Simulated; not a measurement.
in.yaml

```yaml
crystal:
  periodic: [false, false, false]
  atoms:
    - {symbol: Si, position_ang: [0.000000, 0.000000, 2.159500]}
    - {symbol: P, position_ang: [0.000000, 0.000000, 0.000000]}
    - {symbol: Si, position_ang: [0.000000, 0.000000, -2.159500]}
basis:
  gaussian: {orbitals: cc-pVDZ}
total_charge: 1
magnetization: {spin_polarized: true, initial_magnetization: 2}
correlation: {method: ccsdt_q, electrons: outside_noble_gas}
```

```sh
$ dft run in.yaml --threads 1 --pin off --events-out ev --progress --plain --max-ram 2393MiB
```

Output:

```
1000 factors; integrals over basis functions are off by at most 1.3e-7 eV
mean field evaluation 1: about -24981.6548 eV, gradient 1.7e1 eV
mean field evaluation 2: about -24981.9047 eV, gradient 1.7e1 eV
mean field evaluation 4: about -24984.9556 eV, gradient 2.6e0 eV
mean field evaluation 8: about -24985.4308 eV, gradient 3.8e-1 eV
mean field evaluation 16: about -24985.4372 eV, gradient 5.0e-6 eV
mean field evaluation 32: about -24986.2251 eV, gradient 3.3e-4 eV
mean field evaluation 64: about -24985.4242 eV, gradient 9.6e-1 eV
mean field evaluation 96: about -24984.1053 eV, gradient 1.1e1 eV
mean field evaluation 128: about -24986.2251 eV, gradient 3.0e-6 eV
mean field evaluation 160: about -24986.2251 eV, gradient 2.9e-6 eV
...
cycle  56  -7.66951415 eV  change   -1.2e-8 eV  update   2.8e-6
cycle  57  -7.66951393 eV  change    2.2e-7 eV  update   2.5e-6
cycle  58  -7.66951315 eV  change    7.8e-7 eV  update   2.0e-6
cycle  59  -7.66951184 eV  change    1.3e-6 eV  update   1.5e-6
cycle  60  -7.66951158 eV  change    2.7e-7 eV  update   1.3e-6
cycle  61  -7.66951147 eV  change    1.1e-7 eV  update   1.1e-6
cycle  62  -7.66951113 eV  change    3.3e-7 eV  update   8.9e-7
cycle  63  -7.66951099 eV  change    1.5e-7 eV  update   7.0e-7
cycle  64  -7.66951040 eV  change    5.9e-7 eV  update   5.6e-7
cycle  65  -7.66951002 eV  change    3.8e-7 eV  update   4.1e-7
perturbative correction -0.06775662 eV, -0.0024900097 hartree
Total energy: -24993.98421993 eV, -918.5119785514 hartree
```

Ran on 1 thread of Arm Neoverse V2, shared host: 91 s wall, 0.49 GiB peak host memory.
